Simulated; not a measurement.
Input (SVWN5/def2-TZVP):

Input:
```yaml
crystal:
  periodic: [false, false, false]
  atoms:
    - {symbol: O, position_ang: [-0.00000000, -0.00000000, -0.99326010]}
    - {symbol: S, position_ang: [0.00000000, 0.00000000, 0.49663005]}
basis:
  gaussian:
    orbitals: def2-TZVP
hamiltonian:
  xc: {name: SVWN5}
magnetization: {spin_polarized: true, initial_magnetization: 2}
relax: {f_tol: 0.003, max_steps: 100}
```

End of the output:

```
integrals: 0.01 GiB planned
412 factors; their error is unknown
mean field: 0.14 GiB planned
mean field evaluation 1: about -12825.0946 eV, gradient 4.0e1 eV
mean field evaluation 2: about -12766.2863 eV, gradient 1.2e2 eV
mean field evaluation 4: about -12830.4812 eV, gradient 6.2e0 eV
mean field evaluation 8: about -12830.6457 eV, gradient 7.6e-2 eV
mean field -12830.64576671 eV, -471.5175350023 hartree, gradient 7.3e-6 eV, S^2 2.002766; 0 other end points of the search recorded, 0 dependent functions left out
the calculation of the forces begins
reference -12830.64578599 eV, -471.5175357109 hartree; 13, 11 occupied and 55, 57 virtual orbitals, 412 factors
relax step   1: F+E_penalty+E_count = -12830.64576671 eV  Δ(F+E_penalty+E_count) = +0.000e0 eV  max|allowed force component| = 2.115e-2 eV/Å  Δτ_max = 0.0000 Å  (26 SCF iters, accepted)
these checks for a lower state are left out or cut short: starts, cluster_reference, orbital_swaps, neighbouring_geometries, increment
integrals: 0.01 GiB planned
412 factors; their error is unknown
mean field: 0.14 GiB planned
mean field evaluation 16: about -12830.6486 eV, gradient 4.4e-2 eV
mean field -12830.64576961 eV, -471.5175351091 hartree, gradient 2.0e-5 eV, S^2 2.002767; 0 other end points of the search recorded, 0 dependent functions left out
the calculation of the forces begins
reference -12830.64578889 eV, -471.5175358177 hartree; 13, 11 occupied and 55, 57 virtual orbitals, 412 factors
relax step   2: F+E_penalty+E_count = -12830.64576961 eV  Δ(F+E_penalty+E_count) = -2.905e-6 eV  max|allowed force component| = 1.208e-2 eV/Å  Δτ_max = 0.0001 Å  (19 SCF iters, accepted)
these checks for a lower state are left out or cut short: starts, cluster_reference, orbital_swaps, neighbouring_geometries, increment
integrals: 0.01 GiB planned
412 factors; their error is unknown
mean field: 0.14 GiB planned
mean field -12830.64577102 eV, -471.5175351608 hartree, gradient 1.0e-5 eV, S^2 2.002768; 0 other end points of the search recorded, 0 dependent functions left out
the calculation of the forces begins
reference -12830.64579030 eV, -471.5175358694 hartree; 13, 11 occupied and 55, 57 virtual orbitals, 412 factors
relax step   3: F+E_penalty+E_count = -12830.64577102 eV  Δ(F+E_penalty+E_count) = -1.406e-6 eV  max|allowed force component| = 1.076e-5 eV/Å  Δτ_max = 0.0001 Å  (20 SCF iters, accepted)
integrals: 0.01 GiB planned
412 factors; their error is unknown
mean field: 0.14 GiB planned
mean field evaluation 32: about -12830.6358 eV, gradient 1.7e0 eV
mean field -12830.64577102 eV, -471.5175351608 hartree, gradient 1.0e-5 eV, S^2 2.002768; 1 other end points of the search recorded, 0 dependent functions left out
the calculation of the forces begins
reference -12830.64579030 eV, -471.5175358694 hartree; 13, 11 occupied and 55, 57 virtual orbitals, 412 factors
Total energy: -12830.64579030 eV, -471.5175358694 hartree
Atom 0 at    -0.000000     0.000000    -0.993464 Å, force    -0.000000    -0.000000    -0.000011 eV/Å
Atom 1 at     0.000000    -0.000000     0.496834 Å, force     0.000000     0.000000     0.000011 eV/Å
Dipole moment:     0.000000    -0.000000     0.315788 e Å
```
